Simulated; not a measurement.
Rhombohedral A7 As was calculated with PBEsol (PAW).

Run with plane-wave cutoff 520 eV, 20×20×20 k mesh, Fermi–Dirac smearing 0.08 eV (set by the program), scalar-relativistic PAW data made under PBE.

Computed at the level's own relaxed cell.

### Question
Predict the elastic constant C33, elastic constant C44, Young modulus, elastic constant C11, elastic constant C12, elastic constant C13 and elastic constant C66.

### Answer

- elastic constant C33: 56.1 GPa
- elastic constant C44: 50.3 GPa
- Young modulus: 92.9 GPa
- elastic constant C11: 143 GPa
- elastic constant C12: 48.2 GPa
- elastic constant C13: 31.1 GPa
- elastic constant C66: 47.5 GPa

Note: the cell comes from a level without a dispersion term, which matters for the spacing of layers, chains or molecules.

Elastic constants are with the ions relaxed.

The computed numbers hold no vibrational or temperature effects.

The result took about 70 core-minutes (a rough figure).
